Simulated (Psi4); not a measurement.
# doublet BCl− at 6 levels

We compute a comparison of 6 runs (U-r2SCAN/def2-TZVPPD, U-wB97X-V/def2-TZVPPD, UB3LYP/def2-TZVPPD, UM06-2X/def2-TZVPPD, UTPSSh/def2-TZVPPD, UOMP2/def2-TZVPPD) of doublet BCl−. 

The results are computed with Psi4 1.11.

## (1) The structure to begin with

BCl−: 2 atoms, total charge -1, spin state doublet. SMILES of the parent species: `[B]Cl`. Geometry: relaxed at PBE0-D4/def2-TZVP. That shape belongs to the parent species and isn't relaxed for this state.

Bond lengths: B1–Cl2 1.718 Å.

## (2) Energy and gradient at U-r2SCAN/def2-TZVPPD (run 1)

The input, input.in:

```
memory 2200 MB

molecule molecule1 {
  -1 2
  B      0.00000000     0.00000000    -0.13163832
  Cl     0.00000000     0.00000000     3.11462770
  units bohr
  symmetry c1
}

set {
  basis                def2-TZVPPD
  reference            uks
  puream               true
  e_convergence        1e-09
  d_convergence        1e-08
  scf_type             pk
  dft_radial_points    99
  dft_spherical_points 590
  maxiter              100
}

result, w = gradient("r2scan", return_wfn=True)
print_variables()
```

The run is started by

```bash
$ psi4 -i input.in -o input.out -n 1
```

input.out:

```text
[...]
  Running in c1 symmetry.
[...]
  Nuclear repulsion =   26.183929313346905
[...]
  Multiplicity = 2
[...]
  Nalpha       = 12
  Nbeta        = 11
[...]
    Number of basis functions: 88
[...]
   @UKS iter   1:  -484.75902695041373   -6.93409e-02   5.98698e-03 DIIS/ADIIS
[...]
   @UKS iter  37:  -484.94699094204054   -2.78533e-12   1.04875e-09 DIIS
[...]
   @S^2 Observed:                7.630670058E-01
[...]
    Orbital Energies [Eh]
    ---------------------
    Alpha Occupied:
       1A   -100.991040     2A     -9.169381     3A     -6.909152
       4A     -6.907436     5A     -6.905857     6A     -6.438632
       7A     -0.606743     8A     -0.242974     9A     -0.134194
      10A     -0.133587    11A     -0.000867    12A      0.106735
    Alpha Virtual:
      13A      0.137982    14A      0.144674    15A      0.175985
      16A      0.179850    17A      0.182529    18A      0.247195
      19A      0.275640    20A      0.278816    21A      0.306389
      22A      0.306861    23A      0.323062    24A      0.348435
      25A      0.380963    26A      0.386190    27A      0.394932
[...]
  @UKS Final Energy:  -484.94699094204054
   => Energetics <=
    Nuclear Repulsion Energy =             26.1839293133469049
    One-Electron Energy =                -724.9608191780928337
    Two-Electron Energy =                 246.2198725875269929
    DFT Exchange-Correlation Energy =     -32.3899736648216106
    Empirical Dispersion Energy =           0.0000000000000000
    VV10 Nonlocal Energy =                  0.0000000000000000
    Total Energy =                       -484.9469909420405429
[...]
 Multipole Moments:
 ------------------------------------------------------------------------------------
     Multipole            Electronic (a.u.)      Nuclear  (a.u.)        Total (a.u.)
 ------------------------------------------------------------------------------------
 L = 1.  Multiply by 2.5417464519 to convert [e a0] to [Debye]
 Dipole X            :         -0.0000000            0.0000000           -0.0000000
 Dipole Y            :         -0.0000000            0.0000000           -0.0000000
 Dipole Z            :          1.5852307            0.8694190            2.4546497
 Magnitude           :                                                    2.4546497
[...]
  -Total Gradient:
     Atom            X                  Y                   Z
    ------   -----------------  -----------------  -----------------
       1       -0.000000000137    -0.000000000363     0.047782554018
       2        0.000000000068     0.000000000194    -0.047813901622
[...]
```

Wall time 91 s (1 thread of Intel Xeon at 2.50GHz (Skylake/Cascade Lake), shared host); peak memory 0.96 GiB.

## (3) A single-point energy at U-wB97X-V/def2-TZVPPD (run 2)

The input, input.dat:

```
memory 2200 mb

molecule system {
  -1 2
  B      0.00000000     0.00000000    -0.13163832
  Cl     0.00000000     0.00000000     3.11462770
  units au
  symmetry c1
}

set {
  reference            uks
  puream               true
  e_convergence        1e-09
  d_convergence        1e-08
  scf_type             pk
  dft_radial_points    99
  dft_spherical_points 590
  maxiter              100
}

energy('wb97x-v/def2-TZVPPD')
```

The run is started by

```bash
$ psi4 input.dat output.dat -n 1
```

output.dat:

```text
[...]
  Running in c1 symmetry.
[...]
  Nuclear repulsion =   26.183929313346905
[...]
  Multiplicity = 2
[...]
  Nalpha       = 12
  Nbeta        = 11
[...]
    Number of basis functions: 88
[...]
   @UKS iter   1:  -484.83515653969641   -3.61138e-01   4.02597e-03 ADIIS/DIIS
[...]
   @UKS iter  13:  -484.91673086646813   -8.92442e-12   3.17742e-09 DIIS
[...]
   @S^2 Observed:                7.559753341E-01
[...]
    Orbital Energies [Eh]
    ---------------------
    Alpha Occupied:
       1A   -101.315552     2A     -9.357937     3A     -7.108528
       4A     -7.106563     5A     -7.105370     6A     -6.653238
       7A     -0.771222     8A     -0.379384     9A     -0.266947
      10A     -0.260244    11A     -0.118434    12A      0.005930
    Alpha Virtual:
      13A      0.174803    14A      0.207155    15A      0.210908
      16A      0.212158    17A      0.247159    18A      0.299387
      19A      0.338082    20A      0.338570    21A      0.375663
      22A      0.381311    23A      0.388751    24A      0.411750
      25A      0.449329    26A      0.449503    27A      0.460970
[...]
  @UKS Final Energy:  -484.91673086646813
   => Energetics <=
    Nuclear Repulsion Energy =             26.1839293133469049
    One-Electron Energy =                -724.9744653266245678
    Two-Electron Energy =                 237.9562883773423891
    DFT Exchange-Correlation Energy =     -24.1774669430391000
    Empirical Dispersion Energy =           0.0000000000000000
    VV10 Nonlocal Energy =                  0.0949837125063641
    Total Energy =                       -484.9167308664680718
[...]
 Multipole Moments:
 ------------------------------------------------------------------------------------
     Multipole            Electronic (a.u.)      Nuclear  (a.u.)        Total (a.u.)
 ------------------------------------------------------------------------------------
 L = 1.  Multiply by 2.5417464519 to convert [e a0] to [Debye]
 Dipole X            :          0.0000000            0.0000000            0.0000000
 Dipole Y            :         -0.0000000            0.0000000           -0.0000000
 Dipole Z            :          1.5710073            0.8694190            2.4404263
 Magnitude           :                                                    2.4404263
[...]
```

Wall time 39 s (1 thread of Intel Xeon at 2.50GHz (Skylake/Cascade Lake), shared host); peak memory 0.64 GiB.

Runs 3 to 5 aren't shown in full; the table further down has their settings and results.

## (4) The energy at UOMP2/def2-TZVPPD (density fitting for correlation) (run 6)

The input, input.dat:

```
memory 2200 mb

molecule system {
  -1 2
  B      0.000000     0.000000    -0.069660
  Cl     0.000000     0.000000     1.648190
  symmetry c1
}

set {
  basis           def2-TZVPPD
  reference       uhf
  puream          true
  e_convergence   1e-09
  d_convergence   1e-08
  scf_type        pk
  num_frozen_docc 6
  maxiter         100
}

E, wfn = energy('omp2', return_wfn=True)
print_variables()
```

The run is started by

```bash
$ psi4 -i input.dat -o output.dat -n 1
```

output.dat:

```text
[...]
  Running in c1 symmetry.
[...]
  Nuclear repulsion =   26.183929276100940
[...]
  Multiplicity = 2
[...]
  Nalpha       = 12
  Nbeta        = 11
[...]
    Number of basis functions: 88
[...]
   @UHF iter   1:  -484.07803863909339   -4.39073e-01   2.69339e-03 DIIS/ADIIS
[...]
   @UHF iter  15:  -484.12032871962077   -2.84217e-12   4.31636e-09 DIIS
[...]
   @S^2 Observed:                7.743650623E-01
[...]
    Orbital Energies [Eh]
    ---------------------
    Alpha Occupied:
       1A   -104.627563     2A    -10.358649     3A     -7.825536
       4A     -7.824835     5A     -7.824177     6A     -7.409569
       7A     -0.914965     8A     -0.434762     9A     -0.307136
      10A     -0.285757    11A     -0.138457    12A     -0.013073
    Alpha Virtual:
      13A      0.174023    14A      0.208474    15A      0.212577
      16A      0.212832    17A      0.285404    18A      0.313961
      19A      0.349847    20A      0.350200    21A      0.389286
      22A      0.403142    23A      0.410391    24A      0.446063
      25A      0.468797    26A      0.482949    27A      0.484280
[...]
  @UHF Final Energy:  -484.12032871962077
   => Energetics <=
    Nuclear Repulsion Energy =             26.1839292761009403
    One-Electron Energy =                -724.8468599072486995
    Two-Electron Energy =                 214.5426019115270151
    Total Energy =                       -484.1203287196207725
  UHF NO Occupations:
  HONO-2 :   10  A 1.9988115
  HONO-1 :   11  A 1.9893203
[...]
 Multipole Moments:
 ------------------------------------------------------------------------------------
     Multipole            Electronic (a.u.)      Nuclear  (a.u.)        Total (a.u.)
 ------------------------------------------------------------------------------------
 L = 1.  Multiply by 2.5417464519 to convert [e a0] to [Debye]
 Dipole X            :         -0.0000000            0.0000000           -0.0000000
 Dipole Y            :         -0.0000000            0.0000000           -0.0000000
 Dipole Z            :          1.5636537            0.8694190            2.4330727
 Magnitude           :                                                    2.4330727
[...]
	Warning: cc_lambda option is changed to TRUE
	For this residual convergence, default PCG convergence is:     1.00e-07
[...]
	DF-SCS-MP2 Total Energy (a.u.)     :  -484.39046303609263
	DF-SOS-MP2 Total Energy (a.u.)     :  -484.38868376387109
[...]
	DF-SCS-OMP2 Total Energy (a.u.)    :  -484.39415693872405
	DF-SOS-OMP2 Total Energy (a.u.)    :  -484.37083602529344
	DF-SCS(N)-OMP2 Total Energy (a.u.) :  -484.23943140023493
[...]
	DF-OMP2 Total Energy (a.u.)        :  -484.39837559091927
[...]
```

It took 3.8 min on 1 thread of Intel Xeon at 2.50GHz (Skylake/Cascade Lake), shared host; peak memory 0.32 GiB.

## (5) The series

```
run                                                level      task  frozen core orbitals  energy (Eh)  HOMO energy (eV)  LUMO energy (eV)   ⟨S²⟩  wall time
  1                                 U-r2SCAN/def2-TZVPPD  gradient                     0  -484.946991              2.90              3.75  0.763       91 s
  2                                U-wB97X-V/def2-TZVPPD    energy                     0  -484.916731              0.16              4.76  0.756       39 s
  3                                   UB3LYP/def2-TZVPPD  gradient                     0  -485.015723              2.40              3.61  0.757       24 s
  4                                  UM06-2X/def2-TZVPPD  gradient                     0  -484.968696              1.47              3.69  0.756       37 s
  5                                   UTPSSh/def2-TZVPPD  gradient                     0  -485.014578              2.66              3.65  0.759       53 s
  6  UOMP2/def2-TZVPPD (density fitting for correlation)    energy                     6  -484.398376             -0.36              4.74  0.774    3.8 min
```

## (6) Summary of results

| quantity | value |
| --- | --- |
| run 6: total energy | -484.39838 Eh |
| run 6: HOMO energy (Hartree–Fock orbitals) (highest over α and β) | -0.36 eV |
| run 6: LUMO energy (Hartree–Fock orbitals) (lowest over α and β) | 4.74 eV |
| run 6: correlation energy (6 core orbitals frozen) | -278.0 mEh |
| run 6: ⟨S²⟩ of the reference determinant | 0.774 |

Totals of different functionals can't be ranked against each other. In runs 1, 2, 3, 4, 5 the HOMO lies above zero, so the outermost electron may be held by the basis alone. All runs together took 7.8 min, the longest 3.8 min.
